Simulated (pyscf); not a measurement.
A first-order saddle from PySCF, ωB97X-D3(BJ)/def2-SVP:

```xyz
10

O     -0.0973    -0.3701     1.4832
Nb    -0.8975     0.0232    -0.0815
O      0.2178    -0.2170    -1.5948
O     -2.0711     1.5072     0.0152
O     -2.1633    -1.2910    -0.4877
H      1.0787     0.1848    -1.7509
H     -1.8612     2.3983     0.3131
H     -2.8295    -1.7131    -1.0352
H      0.4484     0.6418     1.1694
H      0.4692     1.4177     0.3608
```
Charge 0, spin multiplicity 1.

Surface: singlet, charge 0. Lowest wavenumbers (cm⁻¹): 1460i, 91, 150, 195, 225.

### Question
What reaction is this the transition state of?

### Answer
O=Nb(OH)(OH)–OH + H₂ ⇌ HO–NbH(OH)(OH)–OH, an addition across a multiple bond or ene-type step read from left to right: H–H broken and H–O, H–Nb formed. At ωB97M-D3(BJ)/def2-TZVP it lies +152.4 kJ/mol from the left side and +95.8 kJ/mol from the right (each side as separated species at their lowest minima found). At the saddle there is also a short H–Nb contact that neither side keeps. One saddle was located; it need not be the lowest between these sides. Elements past Kr carry the def2 core potentials, without spin-orbit coupling.
